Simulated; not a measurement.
# C2HF2: the cost of one run

Computed with an electronic-structure code. Level: RKS PBE0-D4/def2-TZVP.

**1. The system as given**

SMILES `F[C+]=CF`, 5 atoms, charge 1, spin multiplicity 1.

Atoms are counted from 1 here; the program's logs count them from 0.

Bond lengths: F1–C2 1.224 Å, C2–C3 1.310 Å, C3–F4 1.288 Å, C3–H5 1.130 Å. Angles: F1–C2–C3 168.5°, C2–C3–F4 132.2°, C2–C3–H5 107.7°, F4–C3–H5 120.1°.

Geometry (Å):

```xyz
5
C2HF2
F     0.39630   -1.15378    1.57769
C     0.03861   -0.52531    0.59064
C    -0.12781    0.28935   -0.42176
F    -1.03871    0.36600   -1.32918
H     0.73161    1.02374   -0.41740
```

This geometry comes from a loose relaxation at PBE in a small basis, which is not shown.

**3. The grid**

The axes are (1) bond length C2–C3: 15 values from 1.138 to 1.616 Å; (2) angle C2–C3–F4: 15 values from 82.6 to 172.6 °.

Nothing else is relaxed (all other coordinates rigid). Energies count from the relaxed molecule at the same level.

(The set-up runs are not shown.)

**4. The run at bond length C2–C3 = 1.514 Å, angle C2–C3–F4 = 146.9°**

Input file input.yaml:

```yaml
crystal:
  periodic: [false, false, false]
  atoms:
    - { symbol: F, position_ang: [1.0573, -0.626952, 1.622312] }
    - { symbol: C, position_ang: [0.472127, -0.212868, 0.653139] }
    - { symbol: C, position_ang: [-0.114315, 0.447733, -0.576449] }
    - { symbol: F, position_ang: [-1.060451, 0.457077, -1.445013] }
    - { symbol: H, position_ang: [0.698692, 1.192872, -0.625808] }
total_charge: 1
basis:
  gaussian: { orbitals: def2-TZVP }
hamiltonian:
  xc: pbe0
  dispersion: d4
output:
  forces: true
```

Command:

```bash
$ dft run input.yaml --threads 1 --pin off --max-ram 2560MiB --backend cpu --events-out ev --progress --plain --runs-dir out
```

Q: Estimate wall time and peak memory on 1 thread of Intel Xeon 6975P-C (Granite Rapids), shared host.

About 1.3 s, with a peak of 0.21 GiB.
